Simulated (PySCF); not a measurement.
CH6Si, charge -1, doublet, at the geometry of the source list (a state made from the parent by changing its charge; the spin is typed, not shown lowest) (in this run its highest filled SCF level lies above zero, so its values depend strongly on the basis, on diffuse functions most of all). Base run: CCSD(T)/def2-SV(P) (PySCF).

Input for PySCF:
```python
from pyscf import gto, scf, cc

mol = gto.M(
    atom='''
Si   -0.906000    0.103500   -0.020300
C     0.976300   -0.111500    0.021900
H    -1.479500   -0.798500   -1.021500
H    -1.232900    1.488000   -0.368400
H    -1.464500   -0.212300    1.296200
H     1.252000   -1.131000    0.278000
H     1.432800    0.545900    0.757000
H     1.421800    0.115900   -0.942800
''',
    basis='def2-sv(p)',
    charge=-1,
    spin=1,
    verbose=4,
)

mf = scf.UHF(mol)
mf.kernel()

mycc = cc.CCSD(mf)
mycc.kernel()
et = mycc.ccsd_t()
print('E(CCSD(T)) = %.10f' % (mycc.e_tot + et))
```

The base run was repeated with changes; each row names its change, and settings that it needs were set with it.

```json
[
 {"change": "base", "ΔE vs base (mEh)": "0.000", "MP2 correlation (Eh)": "-0.23722", "CC correlation without the perturbative part (Eh)": "-0.27446", "basis functions": "44", "core-seconds (rough)": "10"},
 {"change": "cc.conv_tol = 1e-9", "ΔE vs base (mEh)": "0.000", "MP2 correlation (Eh)": "-0.23722", "CC correlation without the perturbative part (Eh)": "-0.27446", "basis functions": "44", "core-seconds (rough)": "10"},
 {"change": "method = ccsd", "ΔE vs base (mEh)": "7.648", "MP2 correlation (Eh)": "-0.23722", "CC correlation without the perturbative part (Eh)": "-0.27446", "basis functions": "44", "core-seconds (rough)": "7"},
 {"change": "frozen = 6", "ΔE vs base (mEh)": "10.267", "MP2 correlation (Eh)": "-0.22660", "CC correlation without the perturbative part (Eh)": "-0.26449", "basis functions": "44", "core-seconds (rough)": "3"},
 {"change": "cc.iterative_damping = 0.8", "ΔE vs base (mEh)": "0.000", "MP2 correlation (Eh)": "-0.23722", "CC correlation without the perturbative part (Eh)": "-0.27446", "basis functions": "44", "core-seconds (rough)": "10"},
 {"change": "method = cisd", "ΔE vs base (mEh)": "32.614", "MP2 correlation (Eh)": "-", "CC correlation without the perturbative part (Eh)": "-", "basis functions": "44", "core-seconds (rough)": "3"},
 {"change": "cart = on", "ΔE vs base (mEh)": "-19.794", "MP2 correlation (Eh)": "-0.24710", "CC correlation without the perturbative part (Eh)": "-0.28467", "basis functions": "46", "core-seconds (rough)": "10"},
 {"change": "frozen = 7", "ΔE vs base (mEh)": "62.026", "MP2 correlation (Eh)": "-0.18388", "CC correlation without the perturbative part (Eh)": "-0.21418", "basis functions": "44", "core-seconds (rough)": "3"},
 {"change": "method = mp2", "ΔE vs base (mEh)": "44.890", "MP2 correlation (Eh)": "-0.23722", "CC correlation without the perturbative part (Eh)": "-", "basis functions": "44", "core-seconds (rough)": "0.6"},
 {"change": "cc.direct = True", "ΔE vs base (mEh)": "0.000", "MP2 correlation (Eh)": "-0.23722", "CC correlation without the perturbative part (Eh)": "-0.27446", "basis functions": "44", "core-seconds (rough)": "20"}
]
```

Open shells are given as the SCF converged; they aren't shown to be the lowest states, and a large step between rows can be another state.
